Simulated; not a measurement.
Stretching the Si1–O2 bond in SiO (multiplicity 1 held). Energies count from the point at 1.513 Å.


Restricted levels (R-, RO-) in cc, def2 and unpolarised 6-31G sets keep to the state of the molecule at rest. Active spaces are followed from rest. Left out are points that failed, MP2 points that dive below the minimum, coupled-cluster points behind a jump of the amplitudes or a sharp parting from full CI or MRCI, small-basis points behind a change of solution, and semi-empirical points at long bonds. Levels need not reach the same state.

Cores are frozen in the correlated methods.

Run with Gaussian orbitals. Values without a source in brackets are computed.

Energies in kcal/mol.

| R (Å) | R-CCSDT(Q)/cc-pV(D+d)Z | SC-NEVPT2 on CASSCF(10,8)/cc-pV(D+d)Z | FIC-NEVPT4(SD) on CASSCF(10,8)/cc-pV(D+d)Z | FIC-MRCISD+Q on CASSCF(10,8)/cc-pV(D+d)Z |
|---|---|---|---|---|
| 1.211 | 125.5 | 125.8 | 125.2 | 124.8 |
| 1.362 | 25.5 | 25.6 | 25.4 | 25.1 |
| 1.513 | 0.0 | 0.0 | 0.0 | 0.0 |
| 1.664 | 7.0 | 7.1 | 7.3 | 7.6 |
| 1.816 | 26.5 | 27.1 | 27.4 | 28.1 |
| 2.043 | 58.4 | 62.2 | 62.4 | 64.0 |
| 2.270 | 29.7 | 93.6 | 93.4 | 95.6 |
| 2.648 | 213.3 | 131.7 | 129.7 | 132.2 |
| 3.026 | 227.0 | 152.1 | 148.5 | 150.9 |
| 3.480 | 235.5 | 164.7 | 161.0 | 162.7 |
| 4.086 | 239.6 | 166.2 | 162.7 | 164.4 |
| 4.842 | 240.4 | 166.8 | 163.4 | 165.1 |
| 6.053 | left out | 167.0 | 163.6 | 165.3 |

Doubts at one or more of the structures used: T1 above 0.05 (R-CCSDT(Q)/cc-pV(D+d)Z); a restricted determinant that unrestricted orbitals would lower (R-CCSDT(Q)/cc-pV(D+d)Z).
